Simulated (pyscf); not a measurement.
Structures and frequencies: ωB97X-D3(BJ)/def2-SVP in PySCF.

Estimate by transition-state theory the rate constant of H₃Si–AsH₂ + GaH₃ → H₃Si–AsH–GaH₂ + H₂ (singlet surface; As–H, Ga–H broken, As–Ga, H–H formed) at 900 K, with ωB97M-D3(BJ)/def2-TZVP energies (ideal gas, 1 atm, RRHO with modes under 100 cm⁻¹ raised to 100, one conformer, R ln 2 for chiral ones without a mode under 150 cm⁻¹; no tunnelling).

The electronic barrier is 17.9 kcal/mol and the thermal terms add +32.6, so ΔG‡ = 50.5 kcal/mol. With k_BT/h = 1.88e+13 s⁻¹ and RT = 1.788 kcal/mol, and a volume of 1.23e-19 cm³ per molecule at 1 atm, k = 1.3e-18 cm³ molecule⁻¹ s⁻¹. Wigner's tunnelling factor for 1267i cm⁻¹ would be 1.17. A shift of 1 kcal/mol in the barrier changes k by a factor 1.7. On the reactant side the descent ends in a complex, 6.5 kcal/mol under the separated species and 18.7 kcal/mol under the saddle at ωB97X-D3(BJ)/def2-TZVP. At the saddle there is also a short Ga–H contact that neither side keeps. At ωB97X-D3(BJ)/def2-TZVP the barrier from the zero used here is 12.2 kcal/mol. In H₃Si–AsH–GaH₂ the Ga and Si atoms, both bound to As, come close to each other; this is no dative Ga–Si bond, as the silyl silicon has no lone pair. One saddle was located; it need not be the lowest between these sides. Elements up to Kr have no core potential and no relativistic terms here.
